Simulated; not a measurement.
The cluster C6. Charge 0, multiplicity 3. Geometry PBE0-D4/def2-SVP, that of the neutral singlet; atoms count from 1.

```xyz
6

C     1.309    0.652   -0.194
C     0.310    0.315   -0.999
C    -0.970   -0.483    0.144
C    -0.419   -0.426    1.349
C    -0.890   -0.227   -1.155
C     0.659    0.168    0.855
```

At PBE0-D4/def2-TZVP a singlet of charge 0 lies 1.76 eV below the triplet at the same geometry. The structure comes from a short search, and lower isomers may exist.

(1) Estimate the Mulliken populations from the PBE0/def2-TZVP orbitals of the program.

(2) Where does the spin sit?

(3) And the Mayer bond orders between heavy atoms (over 0.3)?

## Answers

(1) 
| atom | charge (e) | spin (α − β) |
| --- | --- | --- |
| C1 | 0.05 | 0.86 |
| C2 | 0.06 | 0.12 |
| C3 | 0.12 | 0.16 |
| C4 | -0.14 | 0.37 |
| C5 | -0.14 | 0.37 |
| C6 | 0.06 | 0.12 |
Mulliken values depend strongly on the basis.

(2) Summed by element: C 2.00, of 2 unpaired in all. Largest on single atoms: C1 0.86, C5 0.37, C4 0.37.

(3) C1–C2 1.44 (1.33 Å); C1–C6 1.44 (1.33 Å); C2–C3 0.31 (1.89 Å); C2–C5 1.61 (1.33 Å); C3–C4 1.43 (1.33 Å); C3–C5 1.43 (1.33 Å); C3–C6 0.31 (1.89 Å); C4–C6 1.61 (1.33 Å).
